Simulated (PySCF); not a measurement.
Someone meant to run PySCF with CCSD/def2-TZVP on hydrogen fluoride, charge -1, doublet, at the geometry of the source list (a state made from the parent by changing its charge; the spin is typed, not shown lowest) (in this run its highest filled SCF level lies above zero, so its values depend strongly on the basis, on diffuse functions most of all).

Here is a job for PySCF.
```python
from pyscf import gto, scf, cc

mol = gto.M(
    atom='''
F     0.46630000    0.00000000    0.00000000
H    -0.46630000    0.00000000    0.00000000
''',
    basis='def2-tzvp',
    charge=-1,
    spin=3,
    verbose=4,
)

mf = scf.UHF(mol)
mf.kernel()

mycc = cc.CCSD(mf)
mycc.kernel()
print('E(CCSD) = %.10f' % mycc.e_tot)
mf.analyze()
```

The log (banner, timings and long lists left out):

```
PySCF version 2.14.0

[INPUT] verbose = 4
[INPUT] num. atoms = 2
[INPUT] num. electrons = 11
[INPUT] charge = -1
[INPUT] spin (= nelec alpha-beta = 2S) = 3
[INPUT] symmetry False subgroup None
[INPUT] Mole.unit = angstrom
[INPUT] Symbol           X                Y                Z      unit          X                Y                Z       unit  Magmom
[...]
nuclear repulsion = 5.10679272815784
number of shells = 15
number of NR pGTOs = 54
number of NR cGTOs = 37
basis = def2-tzvp
ecp = {}

******** <class 'pyscf.scf.uhf.UHF'> ********
method = UHF
initial guess = minao
damping factor = 0
level_shift factor = 0
DIIS = <class 'pyscf.scf.diis.CDIIS'>
diis_start_cycle = 1
diis_space = 8
diis_damp = 0
SCF conv_tol = 1e-09
SCF conv_tol_grad = None
SCF max_cycles = 50
direct_scf = True
direct_scf_tol = 1e-13
number electrons alpha = 7  beta = 4
Set gradient conv threshold to 3.16228e-05
init E= -99.8541600116176

cycle= 1 E= -99.2580115177696  delta_E= 0.596  |g|= 0.301  |ddm|= 7.35

cycle= 2 E= -99.2895954419617  delta_E= -0.0316  |g|= 0.129  |ddm|= 0.699

cycle= 3 E= -99.2939463456153  delta_E= -0.00435  |g|= 0.0277  |ddm|= 0.147

cycle= 4 E= -99.2946572750317  delta_E= -0.000711  |g|= 0.00826  |ddm|= 0.22

cycle= 5 E= -99.2948050601557  delta_E= -0.000148  |g|= 0.00394  |ddm|= 0.128

cycle= 6 E= -99.2948586375476  delta_E= -5.36e-05  |g|= 0.00195  |ddm|= 0.0874

cycle= 7 E= -99.2948773010376  delta_E= -1.87e-05  |g|= 0.000588  |ddm|= 0.069

cycle= 8 E= -99.2948789062472  delta_E= -1.61e-06  |g|= 9.91e-05  |ddm|= 0.0238

cycle= 9 E= -99.294878937559  delta_E= -3.13e-08  |g|= 3.14e-05  |ddm|= 0.00305

cycle= 10 E= -99.2948789400132  delta_E= -2.45e-09  |g|= 8.18e-06  |ddm|= 0.000986

cycle= 11 E= -99.2948789401148  delta_E= -1.02e-10  |g|= 2.06e-06  |ddm|= 0.000196

Extra cycle  E= -99.2948789401183  delta_E= -3.52e-12  |g|= 9.79e-07  |ddm|= 1.6e-05
converged SCF energy = -99.2948789401183  <S^2> = 3.7543915  2S+1 = 4.0021952

******** <class 'pyscf.cc.uccsd.UCCSD'> ********
CC2 = 0
CCSD nocc = (np.int64(7), np.int64(4)), nmo = (37, 37)
max_cycle = 50
direct = 0
conv_tol = 1e-07
conv_tol_normt = 1e-06
diis_space = 6
diis_start_cycle = 0
diis_start_energy_diff = 1e+09
Init t2, MP2 energy = -0.230334183661968
Init E_corr(UCCSD) = -0.230334183662626
cycle = 1  E_corr(UCCSD) = -0.240645047525205  dE = -0.0103108639  norm(t1,t2) = 0.0323588
cycle = 2  E_corr(UCCSD) = -0.243629156900932  dE = -0.00298410938  norm(t1,t2) = 0.0115432
[...]
E(UCCSD) = -99.5397389104531  E_corr = -0.2448599703348181
E(CCSD) = -99.5397389105
Total Energy =                         -99.294878940118281
[...]
Nuclear Repulsion Energy =               5.106792728157839
One-electron Energy =                 -151.341787817245574
Two-electron Energy =                   46.940116148969445
Two-electron Coulomb Energy =           57.626241081625295
DFT Exchange-Correlation Energy =      -10.686124932655851
**** MO energy ****
                             alpha | beta                alpha | beta
[...]
To work with the spin densities directly, `use mulliken_meta_spin()` only printing them here.

 ** Mulliken spin pop alpha/beta on meta-lowdin orthogonal AOs **
 ** Mulliken Spin Density (per AO)  **
spin_pop of  0 F 1s       -0.00000
spin_pop of  0 F 2s        0.07519
spin_pop of  0 F 3s        0.04448
spin_pop of  0 F 4s        0.02600
spin_pop of  0 F 5s        0.00165
spin_pop of  0 F 2px       0.07114
spin_pop of  0 F 2py       0.99022
spin_pop of  0 F 2pz       0.00588
spin_pop of  0 F 3px       0.00614
spin_pop of  0 F 3py       0.00320
spin_pop of  0 F 3pz       0.00057
spin_pop of  0 F 4px       0.00743
spin_pop of  0 F 4py       0.00010
spin_pop of  0 F 4pz      -0.00015
spin_pop of  0 F 3dxy      0.00007
spin_pop of  0 F 3dyz     -0.00000
spin_pop of  0 F 3dz^2     0.00620
spin_pop of  0 F 3dxz      0.00004
spin_pop of  0 F 3dx2-y2    0.02008
spin_pop of  0 F 4dxy      0.00000
spin_pop of  0 F 4dyz      0.00000
spin_pop of  0 F 4dz^2     0.00209
spin_pop of  0 F 4dxz     -0.00000
spin_pop of  0 F 4dx2-y2    0.00674
spin_pop of  0 F 4f-3      0.00001
spin_pop of  0 F 4f-2      0.00000
spin_pop of  0 F 4f-1      0.00003
spin_pop of  0 F 4f+0      0.00003
spin_pop of  0 F 4f+1      0.00028
spin_pop of  0 F 4f+2      0.00000
spin_pop of  0 F 4f+3      0.00036
spin_pop of  1 H 1s        0.79474
spin_pop of  1 H 2s        0.90668
spin_pop of  1 H 3s        0.01587
spin_pop of  1 H 2px       0.01495
spin_pop of  1 H 2py       0.00000
spin_pop of  1 H 2pz      -0.00002
 ** Mulliken Spin Density (per atom)  **
spin density of  0 F =      1.26778
spin density of  1 H =      1.73222
 ** Mulliken pop alpha/beta on meta-lowdin orthogonal AOs **
 ** Mulliken pop       alpha | beta **
[...]
In total             7.00000 | 4.00000
 ** Mulliken atomic charges   ( Nelec_alpha | Nelec_beta ) **
charge of  0F =      0.05156  (     5.10811      3.84033 )
charge of  1H =     -1.05156  (     1.89189      0.15967 )

WARN: System has nonzero charge -1; the dipole moment is origin-dependent.
Location of origin: [0. 0. 0.]

Dipole moment(X, Y, Z, Debye):  4.24280,  0.00000,  0.00000
```

Question: Find the mistake and give the fix.

Answer: The spin was typed as 3, another state of the same parity. The run ends without an error, but with the wrong result: -99.53974 Eh against -100.23971 Eh for the correct input (439.2 kcal/mol). Signs: electrons (alpha, beta) 7, 4 in place of 6, 5; <S^2> 3.75 in place of 0.75. Mend: spin=1.
```diff
     charge=-1,
-    spin=3,
+    spin=1,
 )
```
